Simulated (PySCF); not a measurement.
Atomic charges against the basis set

Compound: C₃H₃N.
Atom-mapped SMILES: `[C-:1]#[N+:2][CH:3]=[CH2:4]` (hydrogens: H5 on C3; H6, H7 on C4)

Structure used (PBE0-D3(BJ)/def2-SVP), in Å, numbered top down from 1:
```xyz
7
C3H3N angstrom
C      0.2448   -0.1703    2.4830
N      0.1816    0.0890    1.3367
C      0.1209    0.4415    0.0119
C     -0.1827   -0.4179   -0.9634
H      0.3425    1.4948   -0.1875
H     -0.2137   -0.0727   -1.9977
H     -0.4017   -1.4665   -0.7515
```

PBE0 throughout (PySCF), one geometry, spherical d and f functions. Isolated species at its PBE0-D3(BJ)/def2-SVP geometry, gas phase.

Mulliken charges (e):

```tsv
basis	functions	C1	N2	C3	C4	H5	H6	H7
STO-3G	23	+0.054	-0.248	+0.013	-0.149	+0.117	+0.105	+0.108
6-31G	42	+0.032	-0.435	+0.134	-0.330	+0.221	+0.182	+0.195
pcSseg-0	42	+0.136	-0.552	+0.053	-0.404	+0.272	+0.242	+0.254
6-31G*	62	-0.043	-0.236	+0.034	-0.375	+0.217	+0.197	+0.206
def2-SVP	71	-0.139	-0.075	+0.036	-0.060	+0.081	+0.077	+0.080
cc-pVDZ	71	-0.154	-0.057	+0.019	-0.014	+0.069	+0.069	+0.068
pcSseg-1	83	+0.034	-0.352	+0.050	-0.174	+0.149	+0.144	+0.149
aug-cc-pVDZ	119	-0.458	-0.031	+1.033	+0.433	-0.268	-0.313	-0.395
6-311+G(2d,p)	126	-0.376	+0.245	-0.042	-0.245	+0.141	+0.138	+0.140
def2-TZVP	142	-0.223	+0.048	-0.045	-0.236	+0.152	+0.148	+0.155
cc-pVTZ	162	-0.222	+0.050	-0.014	-0.237	+0.145	+0.138	+0.140
IGLO-III	170	+0.050	-0.245	+0.035	-0.216	+0.125	+0.120	+0.132
```

IAO charges (e):

| basis | functions | C1 | N2 | C3 | C4 | H5 | H6 | H7 |
| --- | --- | --- | --- | --- | --- | --- | --- | --- |
| STO-3G | 23 | -0.017 | -0.114 | -0.085 | -0.249 | +0.158 | +0.153 | +0.154 |
| 6-31G | 42 | -0.057 | -0.108 | -0.061 | -0.297 | +0.178 | +0.172 | +0.174 |
| pcSseg-0 | 42 | -0.067 | -0.097 | -0.060 | -0.286 | +0.174 | +0.167 | +0.169 |
| 6-31G* | 62 | -0.048 | -0.119 | -0.052 | -0.289 | +0.171 | +0.167 | +0.169 |
| def2-SVP | 71 | -0.064 | -0.102 | -0.050 | -0.283 | +0.170 | +0.164 | +0.166 |
| cc-pVDZ | 71 | -0.059 | -0.108 | -0.053 | -0.293 | +0.174 | +0.168 | +0.170 |
| pcSseg-1 | 83 | -0.058 | -0.111 | -0.052 | -0.291 | +0.174 | +0.168 | +0.170 |
| aug-cc-pVDZ | 119 | -0.069 | -0.103 | -0.055 | -0.300 | +0.179 | +0.173 | +0.175 |
| 6-311+G(2d,p) | 126 | -0.068 | -0.104 | -0.056 | -0.300 | +0.180 | +0.173 | +0.175 |
| def2-TZVP | 142 | -0.065 | -0.106 | -0.054 | -0.301 | +0.178 | +0.173 | +0.174 |
| cc-pVTZ | 162 | -0.063 | -0.107 | -0.054 | -0.302 | +0.178 | +0.173 | +0.174 |
| IGLO-III | 170 | -0.067 | -0.105 | -0.056 | -0.302 | +0.180 | +0.174 | +0.175 |

Task: Which scheme is steadiest as the basis changes?

Result: Largest range over the bases for any column: IAO 0.05 e, Mulliken 1.08 e. IAO charges move least and Mulliken charges most, counted in e. Without the minimal STO-3G basis the ranges are IAO 0.02, Mulliken 1.08 e.

Task: How much do the charges still move between the two largest bases, cc-pVTZ and IGLO-III?

Result: At most, over all atoms: Mulliken 0.295 e, IAO 0.004 e.

Task: What do the same runs give for the total energy, the frontier levels and the dipole moment?

Result: 
```
        basis  energy (Eh)  HOMO (eV)  LUMO (eV)  μ (D)
       STO-3G    -168.4359      -6.26       1.57   2.90
        6-31G    -170.5352      -7.94      -0.98   3.37
     pcSseg-0    -170.2067      -8.28      -1.28   3.51
       6-31G*    -170.5825      -7.87      -0.98   3.33
     def2-SVP    -170.4626      -8.13      -1.29   3.50
      cc-pVDZ    -170.5991      -8.02      -1.19   3.42
     pcSseg-1    -170.5696      -8.15      -1.36   3.39
  aug-cc-pVDZ    -170.6083      -8.17      -1.48   3.52
6-311+G(2d,p)    -170.6349      -8.19      -1.50   3.53
    def2-TZVP    -170.6503      -8.17      -1.43   3.50
      cc-pVTZ    -170.6455      -8.14      -1.37   3.47
     IGLO-III    -170.6522      -8.18      -1.48   3.51
```

The dipole is fixed by the density alone, so its range of 0.63 D shows that the density itself changes with the basis, not only its division among atoms.

Time and hardware: 12 timed runs behind this (inputs of 7 atoms) needed 1.2 to 7.1 s of wall time each (median 3.6 s), on one thread of Arm Neoverse V1 or Intel Xeon 6975P-C. Of these: PBE0/STO-3G NMR shielding, 1.2 s; PBE0/6-31G NMR shielding, 2.3 s; PBE0/6-31G* NMR shielding, 2.9 s; PBE0/pcSseg-1 NMR shielding, 4.9 s; PBE0/cc-pVTZ NMR shielding, 6.4 s; PBE0/def2-TZVP NMR shielding, 7.1 s. Each time covers all that its run computed. The hosts were shared, so the times are rough.
